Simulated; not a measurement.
Molecule: fluorosilane, sum formula SiH$_{3}$F, charge 0, multiplicity 1. 
Structure (B3LYP-D3(BJ)/def2-TZVP minimum search):
```xyz
5

Si    -0.4984     0.0049     0.0640
F      1.0946    -0.0107    -0.1405
H     -0.9841     1.3772    -0.1865
H     -1.0980    -0.9433    -0.8970
H     -0.7911    -0.4059     1.4523
```

Atomisation energy built up term by term with the program (kcal/mol; UHF references for open shells; valence terms freeze the core; atomic spin-orbit terms are left out). CBS(X,Y): correlation extrapolated as X^-3; Hartree-Fock from the larger set (for Q and 5 zeta extrapolated as (X+1)exp(-9√X)).

```csv
term,basis,kcal/mol
Hartree-Fock,"CBS(cc-pV(Q+d)Z,cc-pV(5+d)Z)",296.53
CCSD correlation,"CBS(cc-pV(Q+d)Z,cc-pV(5+d)Z)",83.26
(T),"CBS(cc-pV(Q+d)Z,cc-pV(5+d)Z)",3.29
CCSDT - CCSD(T),cc-pV(D+d)Z,0.01
core correlation,cc-pwCVTZ,-0.22
scalar relativity (X2C),cc-pVTZ-DK against cc-pVTZ,-0.93
sum: De,,381.9
```

(T) makes 0.9 % of the CCSD(T) atomisation energy; under 5 % is typical of single-reference molecules.
